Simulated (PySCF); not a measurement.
# NH3: NMR shifts at several levels of theory

How much do the NMR shifts of NH3 (`N`) depend on the level of theory, and what does each level cost?

Programs: PySCF 2.14.0, with density-fitted response routines of our own. Each step states its level of theory. These are calculated values for one molecule in the gas phase, unless marked as measured. Atoms count from 0, in the outputs and in this text.

### Step 1. The starting structure

4 atoms, charge 0, multiplicity 1; geometry from: GFN2-xTB.

Bonds of the start (Å): N0–H1 1.01, N0–H2 1.01, N0–H3 1.01.

### Step 2. Nuclear shieldings: mPW1PW91/6-31++G**

The job: settings as JSON, then the geometry in Å.

```
{"job": {"kind": "nmr", "xc": "mPW1PW91", "basis": "6-31++G**", "pop": false}, "charge": 0, "multiplicity": 1}
N      0.005567     0.002694     0.269341
H      0.924501    -0.196064    -0.106804
H     -0.630350    -0.700539    -0.086466
H     -0.289484     0.898682    -0.098925
```

With the program's defaults for keys left out, this is: GIAO mPW1PW91/6-31++G** NMR shielding, non-relativistic, gas phase.

Command:

```
OMP_NUM_THREADS=1 python probes_run.py task.json out
```

One launch serves the whole session: the jobs run in the order shown.

Output:

```text
coarse grid: 2928 points
cycle   1  E = -56.5289363154  dE = -8.916e-02  |g| = 3.642e-01  |ddm| = 1.368e+00
cycle   2  E = -56.5059564692  dE =  2.298e-02  |g| = 4.848e-01  |ddm| = 6.079e-01
cycle   3  E = -56.5590608715  dE = -5.310e-02  |g| = 1.908e-02  |ddm| = 3.325e-01
cycle   4  E = -56.5591427844  dE = -8.191e-05  |g| = 1.798e-03  |ddm| = 2.454e-02
cycle   5  E = -56.5591434385  dE = -6.542e-07  |g| = 2.992e-04  |ddm| = 1.921e-03
final grid: 27112 points
cycle   6  E = -56.5482988432  dE = -4.479e-06  |g| = 4.647e-03  |ddm| = 7.108e-03
cycle   7  E = -56.5482950263  dE =  3.817e-06  |g| = 6.336e-03  |ddm| = 6.736e-03
cycle   8  E = -56.5483037216  dE = -8.695e-06  |g| = 8.864e-05  |ddm| = 3.800e-03
cycle   9  E = -56.5483037237  dE = -2.055e-09  |g| = 2.432e-05  |ddm| = 1.035e-04
cycle  10  E = -56.5483037239  dE = -1.734e-10  |g| = 1.200e-06  |ddm| = 4.171e-05
converged SCF energy = -56.5483037239

GIAO shielding tensors (ppm)
atom      isotropic    diamagn.    paramagn.     s11        s22        s33       span
  0 N      272.165     318.853     -46.688    242.871    286.803    286.821     43.950
  1 H       31.728      30.613       1.115     26.115     26.926     42.143     16.028
  2 H       31.725      30.614       1.111     26.113     26.922     42.139     16.025
  3 H       31.726      30.613       1.113     26.114     26.923     42.140     16.026
```

It took 0.4 s on 1 thread, shared host.

Shifts follow as δ = σ(reference) − σ, with reference shieldings (ppm) from runs at the same level and on the same kind of geometry: 1H TMS 31.90, 15N NH3 272.2. The references are single molecules in the gas phase, so shifts against H2O, NH3, PH3, H3PO4 or CFCl3 are not on the usual liquid scales and can be off by tens of ppm. This molecule is itself the reference for 15N, where its shift is zero by definition. Atoms listed in one row are averaged.

| atoms | environment | σ (ppm) | δ (ppm) |
| --- | --- | --- | --- |
| H1, H2, H3 | hydrogen on a nitrogen | 31.73 | 0.17 |
| N0 | nitrogen bonded to 3 H | 272.2 | 0.0 |

### Step 3. Shielding tensors: WP04/6-31++G**

The job: settings as JSON, then the geometry in Å.

```
{"job": {"kind": "nmr", "xc": "WP04", "basis": "6-31++G**", "pop": false}, "charge": 0, "multiplicity": 1}
N      0.005567     0.002694     0.269341
H      0.924501    -0.196064    -0.106804
H     -0.630350    -0.700539    -0.086466
H     -0.289484     0.898682    -0.098925
```

Method: GIAO WP04/6-31++G** NMR shielding, non-relativistic, gas phase.

Output:

```text
coarse grid: 2928 points
cycle   1  E = -57.8637007670  dE = -5.008e-02  |g| = 5.715e-01  |ddm| = 1.421e+00
cycle   2  E = -57.7602736513  dE =  1.034e-01  |g| = 8.633e-01  |ddm| = 9.526e-01
cycle   3  E = -57.9357479376  dE = -1.755e-01  |g| = 2.597e-02  |ddm| = 5.977e-01
cycle   4  E = -57.9359224508  dE = -1.745e-04  |g| = 3.952e-03  |ddm| = 2.888e-02
cycle   5  E = -57.9359257148  dE = -3.264e-06  |g| = 5.698e-04  |ddm| = 5.306e-03
final grid: 27112 points
cycle   6  E = -57.9223053931  dE = -4.871e-06  |g| = 5.980e-03  |ddm| = 7.968e-03
cycle   7  E = -57.9222954333  dE =  9.960e-06  |g| = 9.067e-03  |ddm| = 9.244e-03
cycle   8  E = -57.9223133554  dE = -1.792e-05  |g| = 1.004e-04  |ddm| = 5.511e-03
cycle   9  E = -57.9223133576  dE = -2.137e-09  |g| = 2.134e-05  |ddm| = 1.336e-04
cycle  10  E = -57.9223133577  dE = -1.107e-10  |g| = 9.866e-07  |ddm| = 3.119e-05
converged SCF energy = -57.9223133577

GIAO shielding tensors (ppm)
atom      isotropic    diamagn.    paramagn.     s11        s22        s33       span
  0 N      259.383     319.900     -60.517    231.952    273.089    273.108     41.156
  1 H       31.850      30.754       1.096     26.437     27.647     41.465     15.028
  2 H       31.847      30.755       1.092     26.435     27.643     41.461     15.025
  3 H       31.847      30.753       1.094     26.436     27.644     41.462     15.026
```

It took 0.4 s on 1 thread, shared host.

Key values: δ N0 0.0, H1 0.32 ppm (means over like atoms).

### Step 4. NMR shieldings: B97-2/6-31++G**

The job: settings as JSON, then the geometry in Å.

```
{"job": {"kind": "nmr", "xc": "B97-2", "basis": "6-31++G**", "pop": false}, "charge": 0, "multiplicity": 1}
N      0.005567     0.002694     0.269341
H      0.924501    -0.196064    -0.106804
H     -0.630350    -0.700539    -0.086466
H     -0.289484     0.898682    -0.098925
```

Method: GIAO B97-2/6-31++G** NMR shielding, non-relativistic, gas phase.

Output:

```text
coarse grid: 2928 points
cycle   1  E = -56.5242239627  dE = -8.656e-02  |g| = 3.718e-01  |ddm| = 1.372e+00
cycle   2  E = -56.4962744040  dE =  2.795e-02  |g| = 5.114e-01  |ddm| = 6.306e-01
cycle   3  E = -56.5557933511  dE = -5.952e-02  |g| = 1.857e-02  |ddm| = 3.514e-01
cycle   4  E = -56.5558727439  dE = -7.939e-05  |g| = 1.982e-03  |ddm| = 2.469e-02
cycle   5  E = -56.5558735057  dE = -7.618e-07  |g| = 3.701e-04  |ddm| = 2.160e-03
final grid: 27112 points
cycle   6  E = -56.5436972396  dE = -7.308e-06  |g| = 2.245e-03  |ddm| = 6.023e-03
cycle   7  E = -56.5436963342  dE =  9.053e-07  |g| = 3.102e-03  |ddm| = 3.331e-03
cycle   8  E = -56.5436984309  dE = -2.097e-06  |g| = 7.827e-05  |ddm| = 1.874e-03
cycle   9  E = -56.5436984324  dE = -1.535e-09  |g| = 2.346e-05  |ddm| = 1.108e-04
cycle  10  E = -56.5436984326  dE = -1.473e-10  |g| = 1.081e-06  |ddm| = 3.760e-05
converged SCF energy = -56.5436984326

GIAO shielding tensors (ppm)
atom      isotropic    diamagn.    paramagn.     s11        s22        s33       span
  0 N      271.038     318.678     -47.640    241.890    285.602    285.621     43.730
  1 H       31.799      30.696       1.103     26.222     27.064     42.110     15.887
  2 H       31.795      30.696       1.100     26.220     27.061     42.105     15.885
  3 H       31.796      30.695       1.101     26.221     27.061     42.106     15.885
```

It took 0.3 s on 1 thread, shared host.

This run: δ N0 0.0, H1 0.18 ppm (means over like atoms).

### Step 5. Shielding tensors: BHandHLYP/6-31++G**

The job: settings as JSON, then the geometry in Å.

```
{"job": {"kind": "nmr", "xc": "BHandHLYP", "basis": "6-31++G**", "pop": false}, "charge": 0, "multiplicity": 1}
N      0.005567     0.002694     0.269341
H      0.924501    -0.196064    -0.106804
H     -0.630350    -0.700539    -0.086466
H     -0.289484     0.898682    -0.098925
```

Level: GIAO BHandHLYP/6-31++G** NMR shielding, non-relativistic, gas phase.

Output:

```text
coarse grid: 2928 points
cycle   1  E = -56.5121115919  dE = -1.129e-01  |g| = 2.965e-01  |ddm| = 1.358e+00
cycle   2  E = -56.5153775247  dE = -3.266e-03  |g| = 2.788e-01  |ddm| = 4.204e-01
cycle   3  E = -56.5321816279  dE = -1.680e-02  |g| = 1.999e-02  |ddm| = 1.855e-01
cycle   4  E = -56.5322733126  dE = -9.168e-05  |g| = 2.284e-03  |ddm| = 2.020e-02
cycle   5  E = -56.5322749903  dE = -1.678e-06  |g| = 3.030e-04  |ddm| = 3.302e-03
final grid: 27112 points
cycle   6  E = -56.5259084054  dE = -1.812e-06  |g| = 1.858e-03  |ddm| = 3.241e-03
cycle   7  E = -56.5259084075  dE = -2.108e-09  |g| = 1.970e-03  |ddm| = 2.349e-03
cycle   8  E = -56.5259092310  dE = -8.234e-07  |g| = 6.084e-05  |ddm| = 1.145e-03
cycle   9  E = -56.5259092334  dE = -2.456e-09  |g| = 1.021e-05  |ddm| = 1.141e-04
cycle  10  E = -56.5259092335  dE = -8.573e-11  |g| = 2.268e-06  |ddm| = 2.974e-05
converged SCF energy = -56.5259092335

GIAO shielding tensors (ppm)
atom      isotropic    diamagn.    paramagn.     s11        s22        s33       span
  0 N      271.192     318.313     -47.121    243.627    284.964    284.984     41.357
  1 H       31.671      30.562       1.109     25.978     26.852     42.183     16.206
  2 H       31.667      30.562       1.105     25.975     26.848     42.179     16.203
  3 H       31.668      30.562       1.107     25.976     26.849     42.180     16.204
```

It took 0.3 s on 1 thread, shared host.

This run: δ N0 0.0, H1 0.38 ppm (means over like atoms).

### Step 6. Shielding tensors: CAM-B3LYP/6-31++G**

The job: settings as JSON, then the geometry in Å.

```
{"job": {"kind": "nmr", "xc": "CAM-B3LYP", "basis": "6-31++G**", "pop": false}, "charge": 0, "multiplicity": 1}
N      0.005567     0.002694     0.269341
H      0.924501    -0.196064    -0.106804
H     -0.630350    -0.700539    -0.086466
H     -0.289484     0.898682    -0.098925
```

Level: GIAO CAM-B3LYP/6-31++G** NMR shielding, non-relativistic, gas phase.

Output:

```text
coarse grid: 2928 points
cycle   1  E = -56.5189839234  dE = -1.075e-01  |g| = 3.296e-01  |ddm| = 1.371e+00
cycle   2  E = -56.5182541311  dE =  7.298e-04  |g| = 3.496e-01  |ddm| = 4.827e-01
cycle   3  E = -56.5441647526  dE = -2.591e-02  |g| = 1.949e-02  |ddm| = 2.178e-01
cycle   4  E = -56.5442533664  dE = -8.861e-05  |g| = 3.224e-03  |ddm| = 1.972e-02
cycle   5  E = -56.5442567003  dE = -3.334e-06  |g| = 5.435e-04  |ddm| = 4.342e-03
final grid: 27112 points
cycle   6  E = -56.5346899175  dE = -3.205e-06  |g| = 2.652e-03  |ddm| = 4.345e-03
cycle   7  E = -56.5346895784  dE =  3.390e-07  |g| = 3.043e-03  |ddm| = 3.326e-03
cycle   8  E = -56.5346915040  dE = -1.926e-06  |g| = 6.461e-05  |ddm| = 1.718e-03
cycle   9  E = -56.5346915062  dE = -2.198e-09  |g| = 1.452e-05  |ddm| = 9.745e-05
cycle  10  E = -56.5346915064  dE = -1.488e-10  |g| = 3.285e-06  |ddm| = 3.905e-05
converged SCF energy = -56.5346915064

GIAO shielding tensors (ppm)
atom      isotropic    diamagn.    paramagn.     s11        s22        s33       span
  0 N      272.786     318.719     -45.933    243.938    287.200    287.220     43.281
  1 H       31.646      30.583       1.063     26.021     26.843     42.075     16.053
  2 H       31.643      30.583       1.060     26.019     26.839     42.070     16.051
  3 H       31.644      30.582       1.061     26.020     26.840     42.071     16.051
```

It took 0.4 s on 1 thread, shared host.

This run: δ N0 0.0, H1 0.28 ppm (means over like atoms).

### Step 7. NMR shieldings: wB97X-D/6-31++G**

The job: settings as JSON, then the geometry in Å.

```
{"job": {"kind": "nmr", "xc": "wB97X-D", "basis": "6-31++G**", "pop": false}, "charge": 0, "multiplicity": 1}
N      0.005567     0.002694     0.269341
H      0.924501    -0.196064    -0.106804
H     -0.630350    -0.700539    -0.086466
H     -0.289484     0.898682    -0.098925
```

Method: GIAO wB97X-D/6-31++G** NMR shielding, non-relativistic, gas phase.

Output:

```text
coarse grid: 2928 points
cycle   1  E = -56.5299440189  dE = -1.205e-01  |g| = 3.269e-01  |ddm| = 1.379e+00
cycle   2  E = -56.5369202241  dE = -6.976e-03  |g| = 2.997e-01  |ddm| = 4.318e-01
cycle   3  E = -56.5554061759  dE = -1.849e-02  |g| = 1.901e-02  |ddm| = 1.794e-01
cycle   4  E = -56.5555120874  dE = -1.059e-04  |g| = 4.597e-03  |ddm| = 1.910e-02
cycle   5  E = -56.5555226923  dE = -1.060e-05  |g| = 7.261e-04  |ddm| = 8.005e-03
cycle   6  E = -56.5555230738  dE = -3.815e-07  |g| = 8.952e-05  |ddm| = 1.706e-03
final grid: 27112 points
cycle   7  E = -56.5454937568  dE = -2.291e-05  |g| = 6.428e-03  |ddm| = 1.733e-02
cycle   8  E = -56.5454945768  dE = -8.199e-07  |g| = 6.395e-03  |ddm| = 7.576e-03
cycle   9  E = -56.5455029691  dE = -8.392e-06  |g| = 1.862e-04  |ddm| = 3.599e-03
cycle  10  E = -56.5455030017  dE = -3.269e-08  |g| = 4.507e-05  |ddm| = 5.403e-04
cycle  11  E = -56.5455030045  dE = -2.749e-09  |g| = 1.547e-05  |ddm| = 1.391e-04
cycle  12  E = -56.5455030048  dE = -3.348e-10  |g| = 1.480e-06  |ddm| = 6.037e-05
converged SCF energy = -56.5455030048

GIAO shielding tensors (ppm)
atom      isotropic    diamagn.    paramagn.     s11        s22        s33       span
  0 N      272.646     318.989     -46.343    243.831    287.048    287.059     43.228
  1 H       31.730      30.623       1.107     26.099     26.945     42.145     16.046
  2 H       31.727      30.624       1.103     26.098     26.942     42.142     16.044
  3 H       31.728      30.623       1.105     26.098     26.943     42.142     16.044
```

It took 0.4 s on 1 thread, shared host.

This run: δ N0 0.0, H1 0.24 ppm (means over like atoms).

[end of part 1 of 2]
